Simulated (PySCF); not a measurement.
PySCF was given this input:
```python
from pyscf import gto, scf, dft

mol = gto.M(
    atom='''
C     1.161192    0.510453   -0.283191
C     0.103243   -0.510993   -0.054067
C    -1.255636   -0.043013    0.332650
H     2.031563    0.087720   -0.783130
H     0.781756    1.388046   -0.816813
H     1.534082    0.937173    0.661362
H     0.483380   -1.270563    0.665516
H     0.015119   -1.196717   -0.926573
H    -1.875767   -0.858821    0.701542
H    -1.221049    0.786200    1.046865
H    -1.801881    0.388279   -0.521119
''',
    basis='def2-svp',
    charge=1,
    spin=5,
    verbose=5,
)

mf = dft.UKS(mol)
mf.xc = 'blyp'
mf.kernel()
mf.analyze()
```

Give the number of basis functions at the level PySCF with BLYP/def2-SVP.

82

Give the total energy at the level BLYP/def2-SVP.

-117.7823 Eh

Estimate the nuclear repulsion energy that BLYP/def2-SVP returns for this input.

83.1092 Eh

Estimate the HOMO energy that BLYP/def2-SVP returns for this input.

-5.65 eV

These values belong to a sextet (five unpaired electrons) of the propane cation, an excited spin state: the ground state is a doublet. The SCF solution isn't shown to be the lowest sextet either.
